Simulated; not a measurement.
in.yaml

```yaml
crystal:
  periodic: [false, false, false]
  atoms:
    - {symbol: Al, position_ang: [0.000000, 0.000000, -0.195600]}
    - {symbol: C, position_ang: [0.000000, 0.000000, -2.111800]}
    - {symbol: H, position_ang: [0.000000, 0.000000, 2.307400]}
basis:
  gaussian: {orbitals: def2-SVPD}
magnetization: {spin_polarized: true, initial_magnetization: 2}
hamiltonian: {xc: hf}
output: {orbitals: {seedname: orbitals}}
```

```sh
$ dft run in.yaml --threads 1 --pin off --events-out ev --progress --plain --max-ram 2393MiB
```

Log:

```
493 factors; integrals over basis functions are off by at most 5.7e-4 eV
mean field evaluation 1: about -7617.8609 eV, gradient 8.3e0 eV
mean field evaluation 2: about -7617.8720 eV, gradient 8.3e0 eV
mean field evaluation 4: about -7618.6361 eV, gradient 1.7e0 eV
mean field evaluation 8: about -7618.6080 eV, gradient 1.3e-1 eV
mean field evaluation 16: about -7620.0731 eV, gradient 1.3e-5 eV
mean field evaluation 32: about -7620.0731 eV, gradient 4.5e-3 eV
mean field evaluation 64: about -7620.0710 eV, gradient 8.9e-2 eV
mean field evaluation 96: about -7617.2133 eV, gradient 9.3e0 eV
mean field evaluation 128: about -7618.6088 eV, gradient 8.3e-3 eV
mean field evaluation 160: about -7618.8949 eV, gradient 1.4e0 eV
mean field evaluation 192: about -7604.3444 eV, gradient 1.9e1 eV
mean field evaluation 224: about -7617.3434 eV, gradient 1.1e-2 eV
mean field -7620.07313484 eV, -280.0325226344 hartree, gradient 1.0e-5 eV, S^2 2.957249; 9 other end points of the search recorded, 0 dependent functions left out
reference -7620.07313484 eV, -280.0325226344 hartree; 11, 9 occupied and 41, 43 virtual orbitals, 493 factors
Total energy: -7620.07313484 eV, -280.0325226344 hartree
```

Ran on 1 thread of Arm Neoverse V1, shared host: 1.8 s wall, 0.17 GiB peak host memory.
